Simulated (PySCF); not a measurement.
**UCISD/STO-6G run of BSiH4 (SMILES [BH][SiH3])**

Aim: the vertical ionisation energy of BSiH4 at UCISD/STO-6G, from 2 runs. 

The calculation is run with PySCF 2.14.0.

5 further runs of the same task are left out: 5 set aside as unsound or not needed.

## 1. The structure to begin with

BSiH4: 6 atoms, total charge 0, spin state doublet. SMILES: `[BH][SiH3]`. The shape is that of a GFN2-xTB optimisation.

Bond lengths: B1–Si2 1.908 Å, B1–H3 1.158 Å, Si2–H4 1.483 Å, Si2–H5 1.476 Å, Si2–H6 1.476 Å. Angles: B1–Si2–H4 119.8°, B1–Si2–H5 111.1°, B1–Si2–H6 111.7°, Si2–B1–H3 148.3°, H4–Si2–H5 103.5°, H4–Si2–H6 103.4°, H5–Si2–H6 106.3°.

## 2. A single-point energy at UCISD/STO-6G

Input file input.py:

```python
# [BH][SiH3]
from pyscf import gto, scf, ci

molecule = gto.M(
    atom='''
B      1.773527    -1.568624     1.231005
Si    -0.507807     0.715072    -0.374752
H      2.280692    -3.630655     1.756652
H     -2.856264    -0.261576    -1.549934
H      0.742077     2.083839    -2.458269
H     -1.432223     2.661925     1.395298
''',
    verbose=4,
    basis='sto-6g',
    max_memory=1860,
    spin=1,
    unit='bohr',
)

calc0 = scf.UHF(molecule)
calc0.conv_tol = 1e-10
calc0.kernel()
if not calc0.converged:
    calc0 = calc0.newton().run(calc0.mo_coeff, calc0.mo_occ)

cisd = ci.CISD(calc0, frozen=6)
cisd.kernel()
e_final = cisd.e_tot
print('Final energy', e_final)
```

On the command line:

```console
$ OMP_NUM_THREADS=1 python input.py
```

The log of the run:

```text
PySCF version 2.14.0

[INPUT] num. atoms = 6
[INPUT] num. electrons = 23
[INPUT] charge = 0
[INPUT] spin (= nelec alpha-beta = 2S) = 1
[INPUT] symmetry False subgroup None
[INPUT] Mole.unit = bohr
[INPUT] Symbol           X                Y                Z      unit          X                Y                Z       unit  Magmom
[INPUT]  1 B      0.938510071351  -0.830080073302   0.651419792529 AA    1.773527000000  -1.568624000000   1.231005000000 Bohr   0.0
[INPUT]  2 Si    -0.268719891946   0.378399806567  -0.198310218147 AA   -0.507807000000   0.715072000000  -0.374752000000 Bohr   0.0
[INPUT]  3 H      1.206890231528  -1.921259886713   0.929580205917 AA    2.280692000000  -3.630655000000   1.756652000000 Bohr   0.0
[INPUT]  4 H     -1.511469817171  -0.138420058124  -0.820189751230 AA   -2.856264000000  -0.261576000000  -1.549934000000 Bohr   0.0
[INPUT]  5 H      0.392690237148   1.102720110026  -1.300859933111 AA    0.742077000000   2.083839000000  -2.458269000000 Bohr   0.0
[INPUT]  6 H     -0.757899772555   1.408630047178   0.738359904042 AA   -1.432223000000   2.661925000000   1.395298000000 Bohr   0.0

nuclear repulsion = 43.1281900328546
number of shells = 12
number of NR pGTOs = 108
number of NR cGTOs = 18
basis = sto-6g
ecp = {}

******** <class 'pyscf.scf.uhf.UHF'> ********
method = UHF
initial guess = minao
damping factor = 0
level_shift factor = 0
DIIS = <class 'pyscf.scf.diis.CDIIS'>
diis_start_cycle = 1
diis_space = 8
diis_damp = 0
SCF conv_tol = 1e-10
SCF conv_tol_grad = None
SCF max_cycles = 50
direct_scf = True
direct_scf_tol = 1e-13
number electrons alpha = 12  beta = 11
Set gradient conv threshold to 1e-05
init E= -314.377106637414
[... the frontier-level lines of each cycle are left out ...]

cycle= 1 E= -314.697846242044  delta_E= -0.321  |g|= 0.145  |ddm|= 1.84
cycle= 2 E= -314.72707056845  delta_E= -0.0292  |g|= 0.0513  |ddm|= 0.341
cycle= 3 E= -314.731790042085  delta_E= -0.00472  |g|= 0.0126  |ddm|= 0.164
cycle= 4 E= -314.732098576779  delta_E= -0.000309  |g|= 0.00495  |ddm|= 0.0377
cycle= 5 E= -314.732150657888  delta_E= -5.21e-05  |g|= 0.00132  |ddm|= 0.0195
cycle= 6 E= -314.732154252436  delta_E= -3.59e-06  |g|= 0.000325  |ddm|= 0.00499
cycle= 7 E= -314.732154489978  delta_E= -2.38e-07  |g|= 0.000132  |ddm|= 0.0011
cycle= 8 E= -314.732154540629  delta_E= -5.07e-08  |g|= 5.23e-05  |ddm|= 0.000625
cycle= 9 E= -314.732154551586  delta_E= -1.1e-08  |g|= 2.89e-05  |ddm|= 0.000266
cycle= 10 E= -314.732154557054  delta_E= -5.47e-09  |g|= 2.18e-05  |ddm|= 0.000176
cycle= 11 E= -314.73215456162  delta_E= -4.57e-09  |g|= 1.86e-05  |ddm|= 0.00017
cycle= 12 E= -314.732154569059  delta_E= -7.44e-09  |g|= 1.31e-05  |ddm|= 0.000358
cycle= 13 E= -314.732154574541  delta_E= -5.48e-09  |g|= 4.79e-06  |ddm|= 0.000514
cycle= 14 E= -314.732154574989  delta_E= -4.48e-10  |g|= 1.81e-06  |ddm|= 0.000159
cycle= 15 E= -314.732154575009  delta_E= -1.94e-11  |g|= 6.51e-07  |ddm|= 2.81e-05
Extra cycle  E= -314.73215457501  delta_E= -9.09e-13  |g|= 4.15e-07  |ddm|= 1.34e-06
converged SCF energy = -314.73215457501  <S^2> = 0.75666901  2S+1 = 2.0066579

******** <class 'pyscf.ci.ucisd.UCISD'> ********
CISD nocc = (np.int64(6), np.int64(5)), nmo = (12, 12)
frozen orbitals 6
max_cycle = 50
direct = 0
conv_tol = 1e-09
max_cycle = 50
max_space = 12
lindep = 0
nroots = 1
Init t2, MP2 energy = -0.0613610784439424
UCISD converged
E(UCISD) = -314.8196885838369  E_corr = -0.08753400882719917
Final energy -314.81968858383686
```

Run time: 0.94 s. Hardware: 1 thread of Arm Neoverse V1, shared host; peak memory 0.1 GiB.

## 3. The singlet cation at the same level

Input file calc.py:

```python
from pyscf import gto, scf, ci

mol = gto.M(
    atom='''
B    0.938510  -0.830080   0.651420
Si  -0.268720   0.378400  -0.198310
H    1.206890  -1.921260   0.929580
H   -1.511470  -0.138420  -0.820190
H    0.392690   1.102720  -1.300860
H   -0.757900   1.408630   0.738360
''',
    charge=1,
    basis='sto-6g',
    spin=0,
    verbose=4,
    max_memory=1860,
)

calc0 = scf.RHF(mol)
calc0.conv_tol = 1e-10
calc0.kernel()
if not calc0.converged:
    calc0 = calc0.newton().run(calc0.mo_coeff, calc0.mo_occ)

cisd = ci.CISD(calc0, frozen=6)
cisd.kernel()
etot = cisd.e_tot
print('Final energy', etot)
```

On the command line:

```console
$ OMP_NUM_THREADS=1 python calc.py
```

The log of the run:

```text
PySCF version 2.14.0

[INPUT] num. atoms = 6
[INPUT] num. electrons = 22
[INPUT] charge = 1
[INPUT] spin (= nelec alpha-beta = 2S) = 0
[INPUT] symmetry False subgroup None
[INPUT] Mole.unit = angstrom
[INPUT] Symbol           X                Y                Z      unit          X                Y                Z       unit  Magmom
[INPUT]  1 B      0.938510000000  -0.830080000000   0.651420000000 AA    1.773526865166  -1.568623861479   1.231005392064 Bohr   0.0
[INPUT]  2 Si    -0.268720000000   0.378400000000  -0.198310000000 AA   -0.507807204193   0.715072365535  -0.374751587762 Bohr   0.0
[INPUT]  3 H      1.206890000000  -1.921260000000   0.929580000000 AA    2.280691562476  -3.630655214082   1.756651610873 Bohr   0.0
[INPUT]  4 H     -1.511470000000  -0.138420000000  -0.820190000000 AA   -2.856264345496  -0.261575890162  -1.549934470107 Bohr   0.0
[INPUT]  5 H      0.392690000000   1.102720000000  -1.300860000000 AA    0.742076551855   2.083838792080  -2.458269126402 Bohr   0.0
[INPUT]  6 H     -0.757900000000   1.408630000000   0.738360000000 AA   -1.432223429808   2.661924910846   1.395298181334 Bohr   0.0

nuclear repulsion = 43.1281884885107
number of shells = 12
number of NR pGTOs = 108
number of NR cGTOs = 18
basis = sto-6g
ecp = {}

******** <class 'pyscf.scf.hf.RHF'> ********
method = RHF
initial guess = minao
damping factor = 0
level_shift factor = 0
DIIS = <class 'pyscf.scf.diis.CDIIS'>
diis_start_cycle = 1
diis_space = 8
diis_damp = 0
SCF conv_tol = 1e-10
SCF conv_tol_grad = None
SCF max_cycles = 50
direct_scf = True
direct_scf_tol = 1e-13
Set gradient conv threshold to 1e-05
Initial guess from minao.
init E= -314.377106472627
  HOMO = -0.296719006510832  LUMO = 0.0572229835851087  gap/eV = 9.63125
cycle= 1 E= -314.455803461869  delta_E= -0.0787  |g|= 0.335  |ddm|= 2.39
  HOMO = -0.62445256959979  LUMO = -0.251342767268423  gap/eV = 10.15283
cycle= 2 E= -314.511360935132  delta_E= -0.0556  |g|= 0.0563  |ddm|= 0.688
  HOMO = -0.638751316586817  LUMO = -0.162459989780346  gap/eV = 12.96055
cycle= 3 E= -314.513470625877  delta_E= -0.00211  |g|= 0.0169  |ddm|= 0.116
  HOMO = -0.636284456848545  LUMO = -0.167881436662446  gap/eV = 12.74590
cycle= 4 E= -314.513678460799  delta_E= -0.000208  |g|= 0.00212  |ddm|= 0.0445
  HOMO = -0.636483862970419  LUMO = -0.168304269067893  gap/eV = 12.73982
cycle= 5 E= -314.513683023458  delta_E= -4.56e-06  |g|= 0.000531  |ddm|= 0.00583
  HOMO = -0.636386507237669  LUMO = -0.168339600894242  gap/eV = 12.73621
cycle= 6 E= -314.513683333513  delta_E= -3.1e-07  |g|= 8.72e-05  |ddm|= 0.00188
  HOMO = -0.636390657279779  LUMO = -0.168330886404227  gap/eV = 12.73656
cycle= 7 E= -314.513683342553  delta_E= -9.04e-09  |g|= 1.69e-05  |ddm|= 0.00033
  HOMO = -0.636391948372079  LUMO = -0.168331475604003  gap/eV = 12.73657
cycle= 8 E= -314.51368334291  delta_E= -3.57e-10  |g|= 3.03e-06  |ddm|= 6.44e-05
  HOMO = -0.636392381342136  LUMO = -0.168330992211749  gap/eV = 12.73660
cycle= 9 E= -314.513683342923  delta_E= -1.37e-11  |g|= 1.23e-06  |ddm|= 9.18e-06
  HOMO = -0.636392356140146  LUMO = -0.168331001610563  gap/eV = 12.73660
Extra cycle  E= -314.513683342925  delta_E= -1.59e-12  |g|= 7.34e-07  |ddm|= 2.44e-06
converged SCF energy = -314.513683342925

******** <class 'pyscf.ci.cisd.RCISD'> ********
CISD nocc = 5, nmo = 12
frozen orbitals 6
max_cycle = 50
direct = 0
conv_tol = 1e-09
max_cycle = 50
max_space = 12
lindep = 0
nroots = 1
Init t2, MP2 energy = -0.0703433742761548
RCISD converged
E(RCISD) = -314.6129178675267  E_corr = -0.09923452460172255
Final energy -314.61291786752673
```

Run time: 0.84 s. Hardware: 1 thread of Arm Neoverse V1, shared host; peak memory 0.1 GiB.

## 4. Summary of results

Level: UCISD/STO-6G, 6 core orbitals frozen.

| quantity | value |
| --- | --- |
| doublet BSiH4: total energy | -314.81969 Eh |
| doublet BSiH4: dipole moment (Hartree–Fock density) | 0.56 D |
| doublet BSiH4: HOMO energy (Hartree–Fock orbitals) (highest over α and β) | -7.13 eV |
| doublet BSiH4: LUMO energy (Hartree–Fock orbitals) (lowest over α and β) | 5.95 eV |
| doublet BSiH4: correlation energy (6 core orbitals frozen) | -87.5 mEh |
| doublet BSiH4: ⟨S²⟩ of the reference determinant | 0.757 |
| singlet cation: total energy | -314.61292 Eh |
| singlet cation: HOMO energy (Hartree–Fock orbitals) | -17.32 eV |
| singlet cation: LUMO energy (Hartree–Fock orbitals) | -4.58 eV |
| singlet cation: HOMO–LUMO gap (Hartree–Fock orbitals) | 12.74 eV |
| singlet cation: correlation energy (6 core orbitals frozen) | -99.2 mEh |
| vertical ionisation energy (to the singlet cation) | 5.627 eV |

What this shows: Removing an electron at fixed nuclei costs 5.63 eV (130 kcal/mol). Only the singlet of the ionised species was computed; a triplet could lie lower. In a minimal basis such a difference can be off by several eV, whatever the method. Mulliken charges (doublet BSiH4) of the mean-field density run from -0.18 on H4 to +0.59 on Si2; they depend strongly on the basis. Mulliken charges (singlet cation) of the mean-field density run from -0.07 on H6 to +0.63 on Si2; they depend strongly on the basis.
